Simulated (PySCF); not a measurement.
## C–C bond dissociation enthalpy (kJ/mol), weakest such bond computed

Level of theory: M06-2X/def2-TZVP single points in PySCF, grid level 3; every species was optimised with PBE0-D3(BJ)/def2-SVP. Enthalpies at 298.15 K use unscaled PBE0-D3(BJ)/def2-SVP harmonic frequencies.

| molecule | value | site or products |
| --- | --- | --- |
| trifluoroacetaldehyde, `O=CC(F)(F)F` (C2HF3O) | 345 | `[CH]=O` + `F[C](F)F` |
| ethylidifluoroborane, `CCB(F)F` (C2H5BF2) | 352 | CH3• + `[CH2]B(F)F` |
| 1,1-dichloro-2-fluoroethane, `FCC(Cl)Cl` (C2H3Cl2F) | 365 | `[CH2]F` + `Cl[CH]Cl` |
| acetamide, `CC(N)=O` (C2H5NO) | 370 | CH3• + `N[C]=O` |
| propane, `CCC` (C3H8) | 373 | CH3• + `[CH2]C` |
| 2-fluoro-2-methylpropane, `CC(C)(C)F` (C4H9F) | 377 | CH3• + `C[C](C)F` |
| `FCC(F)F` (C2H3F3) | 392 | `[CH2]F` + `F[CH]F` |
| methylcyclopropane, `CC1CC1` (C4H8) | 410 | CH3• + `[CH]1CC1` |
| `C=C(C)F` (C3H5F) | 445 | `C=[C]F` + CH3• |

Gas phase, one low conformer a species, no spin-orbit coupling; the best conformer of a species may have been missed, which can turn small differences round.

Timing: 9 timed runs behind this (inputs of 7 to 14 atoms) took 6.4 to 52 min of wall time each (median 13 min), on one thread of various Arm Neoverse and Intel Xeon processors. The hosts were shared with other jobs, which can slow a run.
